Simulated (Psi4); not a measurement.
# MP2/aug-cc-pVDZ run of CH5BO (BH2(OMe))

What is the vertical singlet–triplet gap of CH5BO (BH2(OMe)) at MP2/aug-cc-pVDZ? 

The results are computed with Psi4 1.11.

## 1. The structure to begin with

CH5BO has 8 atoms, charge 0, and is taken as a singlet. As SMILES, `[H]B([H])OC`. The coordinates come from a GFN2-xTB relaxation.

Bond lengths: B1–O4 1.321 Å, O4–C5 1.404 Å, B1–H2 1.183 Å, B1–H3 1.172 Å, C5–H6 1.092 Å, C5–H7 1.093 Å, C5–H8 1.094 Å. Angles: B1–O4–C5 124.9°, H2–B1–O4 122.5°, H3–B1–O4 115.3°, O4–C5–H6 108.6°, O4–C5–H7 108.8°, O4–C5–H8 111.9°, H2–B1–H3 122.2°, H6–C5–H7 108.8°, H6–C5–H8 109.5°, H7–C5–H8 109.3°.

## 2. A single-point energy at MP2/aug-cc-pVDZ

The input, calc.in:

```
memory 1.6 GB

molecule system {
  0 1
  B
  H 1 1.182545
  H 1 1.172126 2 122.1684
  O 1 1.320663 3 115.33431 2 -179.82068
  C 4 1.404303 1 124.9439 3 -179.82088
  H 5 1.092415 4 108.59756 1 -126.18546
  H 5 1.09293 6 108.78686 4 118.22131
  H 5 1.093746 6 109.46483 7 119.37276
  symmetry c1
}

set {
  puream true
  e_convergence 1e-09
  d_convergence 1e-08
  scf_type pk
  num_frozen_docc 3
  mp2_type conv
}

result = energy("mp2/aug-cc-pVDZ")
print_variables()
```

Run with:

```sh
psi4 -i calc.in -o calc.out -n 1
```

calc.out:

```text
[...]
  Running in c1 symmetry.
[...]
  Nuclear repulsion =   70.900504599861975
[...]
  Multiplicity = 1
[...]
  Nalpha       = 12
  Nbeta        = 12
[...]
    Number of basis functions: 114
[...]
   @RHF iter   1:  -140.28418079739137   -8.23530e-01   3.32136e-03 ADIIS/DIIS
[...]
   @RHF iter  11:  -140.36009632831784   -3.24007e-12   3.20345e-09 DIIS
[...]
    Orbital Energies [Eh]
    ---------------------
    Doubly Occupied:
       1A    -20.581624     2A    -11.292128     3A     -7.615413
       4A     -1.395253     5A     -0.955899     6A     -0.738113
       7A     -0.654148     8A     -0.641941     9A     -0.597471
      10A     -0.519421    11A     -0.479609    12A     -0.449331
[...]
  @RHF Final Energy:  -140.36009632831784
   => Energetics <=
    Nuclear Repulsion Energy =             70.9005045998619750
    One-Electron Energy =                -330.6804986032681768
    Two-Electron Energy =                 119.4198976750883787
    Total Energy =                       -140.3600963283178373
[...]
 Multipole Moments:
 ------------------------------------------------------------------------------------
     Multipole            Electronic (a.u.)      Nuclear  (a.u.)        Total (a.u.)
 ------------------------------------------------------------------------------------
 L = 1.  Multiply by 2.5417464519 to convert [e a0] to [Debye]
 Dipole X            :          0.0064196           -0.0095641           -0.0031445
 Dipole Y            :          1.6813404           -2.2402633           -0.5589229
 Dipole Z            :         -1.1754233            1.4978032            0.3223799
 Magnitude           :                                                    0.6452391
[...]
	SCS-MP2 Total Energy (a.u.)        :  -140.79673282326402
	SOS-MP2 Total Energy (a.u.)        :  -140.76352389585341
	SCSN-MP2 Total Energy (a.u.)       :  -140.53543946504576
[...]
	SOS-PI-MP2 Total Energy (a.u.)     :  -140.83076182377602
[...]
	MP2 Total Energy (a.u.)            :  -140.79591275016259
[...]
```

Run time: 17 s. Hardware: 1 thread of Intel Xeon Platinum 8259CL at 2.50GHz (Skylake/Cascade Lake), shared host; peak memory 0.87 GiB.

## 3. The triplet, same level

The input, ch5bo.json:

```json
{
  "schema_name": "qcschema_input",
  "schema_version": 1,
  "molecule": {
    "schema_name": "qcschema_molecule",
    "schema_version": 2,
    "symbols": ["B", "H", "H", "O", "C", "H", "H", "H"],
    "geometry": [0.8231836, 1.90157471, 1.49420645, 2.96550941, 1.45764025, 1.03902812, 0.22194833, 3.54837654, 2.84800624, -1.05669705, 0.58660878, 0.51166225, -0.77238776, -1.46529364, -1.14702596, -1.89783305, -1.10448823, -2.83959696, -1.48660975, -3.16933527, -0.22412152, 1.20286737, -1.75508314, -1.6821775],
    "molecular_charge": 0,
    "molecular_multiplicity": 3,
    "fix_symmetry": "c1"
  },
  "driver": "energy",
  "model": {
    "method": "mp2",
    "basis": "aug-cc-pVDZ"
  },
  "keywords": {
    "reference": "uhf",
    "puream": true,
    "e_convergence": 1e-09,
    "d_convergence": 1e-08,
    "scf_type": "pk",
    "num_frozen_docc": 3,
    "mp2_type": "conv",
    "maxiter": 200
  }
}
```

Run with:

```sh
psi4 --qcschema ch5bo.json -n 1 --memory 1600MB
```

stdout:

```text
[...]
  Running in c1 symmetry.
[...]
  Nuclear repulsion =   70.900486189169953
[...]
  Multiplicity = 3
[...]
  Nalpha       = 13
  Nbeta        = 11
[...]
    Number of basis functions: 114
[...]
   @UHF iter   1:  -140.03864164589169   -5.77993e-01   3.33695e-03 ADIIS/DIIS
[...]
   @UHF iter  19:  -140.12510398427889   -1.65414e-11   8.45067e-09 DIIS
[...]
   @S^2 Observed:                2.019896341E+00
[...]
    Orbital Energies [Eh]
    ---------------------
    Alpha Occupied:
       1A    -20.595026     2A    -11.305620     3A     -7.616395
       4A     -1.418922     5A     -0.968460     6A     -0.793287
       7A     -0.692595     8A     -0.670510     9A     -0.667801
      10A     -0.571525    11A     -0.518451    12A     -0.512577
      13A     -0.206698
    Alpha Virtual:
      14A      0.033580    15A      0.046518    16A      0.051376
      17A      0.056917    18A      0.071547    19A      0.079868
      20A      0.086989    21A      0.108063    22A      0.124124
      23A      0.138141    24A      0.153627    25A      0.157135
[...]
  @UHF Final Energy:  -140.12510398427889
   => Energetics <=
    Nuclear Repulsion Energy =             70.9004861891699534
    One-Electron Energy =                -330.2012990706456321
    Two-Electron Energy =                 119.1757088971967846
    Total Energy =                       -140.1251039842788941
  UHF NO Occupations:
  HONO-2 :   11  A 1.9941225
  HONO-1 :   12  A 1.0000000
[...]
 Multipole Moments:
 ------------------------------------------------------------------------------------
     Multipole            Electronic (a.u.)      Nuclear  (a.u.)        Total (a.u.)
 ------------------------------------------------------------------------------------
 L = 1.  Multiply by 2.5417464519 to convert [e a0] to [Debye]
 Dipole X            :         -0.7178251            0.8038030            0.0859779
 Dipole Y            :          1.4927969           -1.9912744           -0.4984774
 Dipole Z            :          1.2150460           -1.6281942           -0.4131482
 Magnitude           :                                                    0.6531182
[...]
	SCS-MP2 Total Energy (a.u.)        :  -140.55888664153281
	SOS-MP2 Total Energy (a.u.)        :  -140.52274236137271
	SCSN-MP2 Total Energy (a.u.)       :  -140.31594578352423
[...]
	SOS-PI-MP2 Total Energy (a.u.)     :  -140.58901542422169
[...]
	MP2 Total Energy (a.u.)            :  -140.56490213900403
[...]
```

The result, in JSON:

```text
{
 "driver": "energy",
 "model": {
  "method": "mp2",
  "basis": "aug-cc-pVDZ"
 },
 "success": true,
 "return_result": -140.56490213900403,
 "properties": {
  "calcinfo_nbasis": 114,
  "calcinfo_nmo": 114,
  "calcinfo_nalpha": 13,
  "calcinfo_nbeta": 11,
  "calcinfo_natom": 8,
  "nuclear_repulsion_energy": 70.90048618916995,
  "return_energy": -140.56490213900403,
  "scf_one_electron_energy": -330.20129907064563,
  "scf_two_electron_energy": 119.17570889719678,
  "scf_dipole_moment": [0.08597793361908113, -0.4984774490752213, -0.41314815997345855],
  "scf_total_energy": -140.1251039842789,
  "scf_iterations": 19,
  "mp2_same_spin_correlation_energy": -0.10843284048030521,
  "mp2_opposite_spin_correlation_energy": -0.33136531424484506,
  "mp2_singles_energy": 0.0,
  "mp2_doubles_energy": -0.43979815472515027,
  "mp2_correlation_energy": -0.43979815472513906,
  "mp2_total_energy": -140.56490213900403
 }
}
```

Run time: 20 s. Hardware: 1 thread of Intel Xeon Platinum 8259CL at 2.50GHz (Skylake/Cascade Lake), shared host; peak memory 0.88 GiB.

## 4. Results

At MP2/aug-cc-pVDZ, 3 core orbitals frozen:

| quantity | value |
| --- | --- |
| singlet: total energy | -140.79591 Eh |
| singlet: HOMO energy (Hartree–Fock orbitals) | -12.23 eV |
| singlet: LUMO energy (Hartree–Fock orbitals) | 0.98 eV |
| singlet: HOMO–LUMO gap (Hartree–Fock orbitals) | 13.21 eV |
| singlet: correlation energy (3 core orbitals frozen) | -435.8 mEh |
| triplet: total energy | -140.56490 Eh |
| triplet: HOMO energy (Hartree–Fock orbitals) (highest over α and β) | -5.62 eV |
| triplet: LUMO energy (Hartree–Fock orbitals) (lowest over α and β) | -2.66 eV |
| triplet: correlation energy (3 core orbitals frozen) | -439.8 mEh |
| triplet: ⟨S²⟩ of the reference determinant | 2.020 |
| vertical energy of the triplet above the singlet | 6.286 eV |

In words: At this shape the triplet lies 6.29 eV (145 kcal/mol) above the singlet.
